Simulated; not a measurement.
Input file for the program: R-PBE/def2-TZVPPD on CH4O (SMILES CO) with ghost functions, monomers drawn apart or pushed together. Files ending in .json are basis or fitting sets from the Basis Set Exchange.

Input:
```yaml
crystal:
  periodic: [false, false, false]
  atoms:
    - {symbol: C, position_ang: [0.06429534, 0.27470179, 4.41004598]}
    - {symbol: O, position_ang: [0.82488662, -0.70939727, 3.72899387]}
    - {symbol: H, position_ang: [0.48980053, 1.27862346, 4.29705342]}
    - {symbol: H, position_ang: [0.07713725, 0.01502304, 5.46814509]}
    - {symbol: H, position_ang: [-0.97828962, 0.29921268, 4.07300749]}
    - {symbol: H, position_ang: [0.78855894, -0.51981918, 2.78363619]}
basis:
  gaussian:
    orbitals: def2-TZVPPD.json
    ghost_atoms:
      - {symbol: C, position_ang: [0.34100147, 0.38003799, 0.13680047]}
      - {symbol: C, position_ang: [-0.40149892, -0.53759246, 0.33834590]}
      - {symbol: H, position_ang: [0.99740560, 1.19484969, -0.05179119]}
      - {symbol: H, position_ang: [-1.05679938, -1.35443895, 0.52284683]}
hamiltonian:
  xc: {name: PBE}
scf: {lower_state_search: off}
```

It printed:

```
WARN dft: RAYON_NUM_THREADS=2 ignored (pool sized by the plan → 2); use --threads N
Functional definition: PBE
these checks for a lower state are left out or cut short: stability, starts, cluster_reference, orbital_swaps, neighbouring_geometries, increment
integrals: 0.12 GiB planned
1010 factors; their error is unknown
mean field: 1.11 GiB planned
mean field evaluation 1: about -3139.4605 eV, gradient 6.0e1 eV
mean field evaluation 2: about -3118.3342 eV, gradient 1.2e2 eV
mean field evaluation 4: about -3146.4553 eV, gradient 8.4e0 eV
mean field evaluation 8: about -3146.5906 eV, gradient 2.4e-2 eV
mean field evaluation 16: about -3146.5704 eV, gradient 1.0e-5 eV
mean field -3146.57044787 eV, -115.6343311372 hartree, gradient 1.4e-6 eV, S^2 0.000000; 0 other end points of the search recorded, 0 dependent functions left out
reference -3146.57048947 eV, -115.6343326658 hartree; 9, 9 occupied and 244, 244 virtual orbitals, 1010 factors
Total energy: -3146.57048947 eV, -115.6343326658 hartree
Checks for a lower state left out: stability, starts, cluster_reference, orbital_swaps, neighbouring_geometries, increment
```

The calculation finished and met its thresholds.

Cost: about 1.6 core-seconds (a rough figure).
